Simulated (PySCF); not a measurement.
# Computed spin Hamiltonian

Species: C4H5NO (charge -1 and doublet state).
Z-matrix (Å and degrees, GFN2-xTB geometry), rows numbered from 1:
```
C 
C   1  1.5185
O   2  1.2780  1  122.17
C   2  1.5150  1  114.55  3   167.12
C   4  1.4462  2  104.33  1   -69.48
N   5  1.1709  4  166.33  2    11.66
H   1  1.0969  2  111.99  3  -100.22
H   1  1.0896  2  109.40  3    19.67
H   1  1.0977  2  110.85  3   139.73
H   4  1.0947  2  110.43  1   172.04
H   4  1.1025  2  112.45  1    49.10
```

The hyperfine couplings belong to this conformer and change with its torsions.

The species is `C[C]([O-])CC#N` [radical] (charge -1).

Theory: PySCF 2.14.0, UKS B3LYP, pcH-1 on C H N O, non-relativistic, mean-field spin-orbit, GIAO. Whether the extra electron is bound in the gas phase wasn't checked; a finite basis holds it in any case. The geometry wasn't refined by DFT: couplings that depend on bond lengths, twists or pyramidal angles can differ widely from those at the functional's own minimum, by a factor of two or more for some ions and for spin on atoms past the first row. No stability test was run, so a lower SCF solution isn't excluded.

* g1, g2, g3: 2.00103, 2.00461, 2.00567
* g_iso: 2.00377
* Form of g: rhombic: the two nearest values differ by 23 % of g3 − g1
* ⟨S²⟩: 0.7539 (exact 0.7500)
* α and β electrons: 23, 22
* HOMO–LUMO gap, α and β orbitals: 2.57, 5.73 eV

Isotropic coupling and dipolar principal values T1 to T3, in MHz:

```csv
atom,isotope,a_iso,T1,T2,T3,Mulliken spin population
C1,13C,-13.9,-2.1,-0.4,2.5,-0.04
C2,13C,75.8,-45.1,-41.9,87.0,0.46
O3,17O,-29.5,-108.4,52.9,55.5,0.30
C4,13C,-17.3,-1.2,-0.4,1.6,-0.03
C5,13C,85.0,-8.4,-7.1,15.5,0.09
N6,14N,5.4,-6.1,-5.6,11.8,0.11
H7,1H,67.2,-3.5,-2.9,6.4,0.08
H8,1H,5.6,-3.7,-2.8,6.5,0.00
H9,1H,27.0,-4.2,-2.6,6.8,0.01
H10,1H,24.8,-4.0,-1.9,5.9,0.01
H11,1H,40.1,-4.3,-1.7,6.0,0.02
```

The Mulliken spin populations are largest on C2 (+0.46), O3 (+0.30), N6 (+0.11) and C5 (+0.09).

C2, the radical centre as drawn in `C[C]([O-])CC#N`, holds a spin population of +0.46 out of 1.

Axes: g1 points within 11° of the C5–N6 bond and g3 points within 9° of the C2–O3 bond.

Under fast tumbling the dipolar parts average out, and these isotropic splittings remain: 3 × 1H (H7/H8/H9, I = 1/2, 4 lines) with 1.19 mT, 2 × 1H (H10/H11, I = 1/2, 3 lines) with 1.16 mT and 1 × 14N (N6, I = 1, 3 lines) with 0.19 mT.

Means are taken over nuclei equivalent by connectivity, which assumes that they swap fast. The three 1H nuclei of mean +33.3 MHz run from 5.6 to 67.2 MHz in the frozen geometry. The 1H value of +32.4 MHz is a mean of couplings from 24.8 to 40.1 MHz in this one geometry, not an average over conformers.

The 13C coupling of C5 (85.0 MHz) shows only in satellite lines or after enrichment, since that isotope makes up about 1.07 % of natural carbon.

The 17O coupling of O3 (-29.5 MHz) shows only in satellite lines or after enrichment, since that isotope makes up about 0.038 % of natural oxygen.

Hardware: Arm Neoverse V2, one thread (shared host). Cost: 32 s wall (grids of density and orbitals included), 0.72 GiB resident at most.
